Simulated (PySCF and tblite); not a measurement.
C₄H₁₀O, numbered as in [CH3:1][CH2:2][CH2:3][CH2:4][OH:5].

Conformers came from 150 starts (ETKDG and KDG, MMFF94s, GFN2-xTB); geometries are GFN2-xTB. Free energies are B3LYP-D3(BJ)/def2-TZVP (IEF-PCM, chloroform) single points with GFN2-xTB rigid-rotor and vibrational terms (modes under about 100 cm⁻¹ blended into free rotors). Symmetry numbers and mirror images are counted. Conformers within 3 kcal/mol (GFN2-xTB free energy) were kept, 10 at most. GIAO shieldings: PBE0/pcSseg-1 (IEF-PCM, chloroform). Shifts are against TMS (¹H), TMS (¹³C) at the same level. Programs: PySCF with density fitting and tblite.

Torsions listed: C1–C2–C3–C4, C2–C3–C4–O5, C3–C4–O5–H5. Of a mirror pair one member is shown.

| conformer | shape | weight % | dipole D |
| --- | --- | --- | --- |
| 1 | 180°, 178°, 57° | 22.2 | 2.00 |
| 2 | -176°, -69°, 59° | 15.2 | 2.03 |
| 3 | -178°, 66°, -179° | 13.9 | 1.82 |
| 4 | -176°, 61°, 55° | 13.3 | 1.87 |
| 5 | 180°, 180°, 180° | 11.7 | 1.86 |

Not shown: 5 more, 23.6 % in all.

Question: How do the computed shifts compare with measured ones?

Answer: 
| nucleus | signal | leading conformer | average | measured | medium |
| --- | --- | --- | --- | --- | --- |
| ¹H | H1 | 1.06 | 1.04 | 0.94 | not stated per compound (mostly CDCl3 or CCl4) |
| ¹H | H2 | 1.17 | 1.36 | 1.39 | not stated per compound (mostly CDCl3 or CCl4) |
| ¹H | H3 | 1.47 | 1.46 | 1.56 | not stated per compound (mostly CDCl3 or CCl4) |
| ¹H | H4 | 3.87 | 3.96 | 3.64 | not stated per compound (mostly CDCl3 or CCl4) |

Measured values: Pretsch, Buehlmann, Badertscher, Structure Determination of Organic Compounds, 4th ed. (2009). Mean difference for ¹H: 0.07 ppm, scatter 0.16 ppm. The computed shifts are unscaled and lack vibrational corrections.

Cost: the calculation behind this (15 atoms in its input) took 6.3 min of wall time on one thread of Arm Neoverse V1. The host was shared with other jobs, which can slow a run.
